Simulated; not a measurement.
**How the smallest direct gap on the k points sampled of tetragonal perovskite BaTiO3 (room-temperature form, which distorts further on cooling) moves with the method**

No measured value is used here.

```json
[
 {"level (code)": "LDA+SOC", "value (eV)": "2.09"},
 {"level (code)": "PBE+SOC", "value (eV)": "2.17"},
 {"level (code)": "r²SCAN+SOC", "value (eV)": "(withheld)"},
 {"level (code)": "PBE0", "value (eV)": "4.36"},
 {"level (code)": "Hartree–Fock", "value (eV)": "12.34"}
]
```

Task: Fill in the missing entries.

Result: 
- r²SCAN+SOC, value (eV): 2.54

At these levels the smallest gap is indirect and lower: LDA+SOC 1.78, PBE+SOC 1.87, r²SCAN+SOC 2.22, PBE0 4.04, Hartree–Fock 12.14 eV. Computed values are for a static lattice. Spin–orbit coupling is included only where a level's name says +SOC; with heavier elements it mostly lowers gaps and can invert bands.  All five levels use the same published room-temperature cell (a = 3.994 Å, c = 4.034 Å), with the atoms relaxed with PBEsol. Cutoffs and k meshes differ between the levels. The program's density-functional and Hartree–Fock values are scalar-relativistic unless marked +SOC, with PAW data made under PBE.
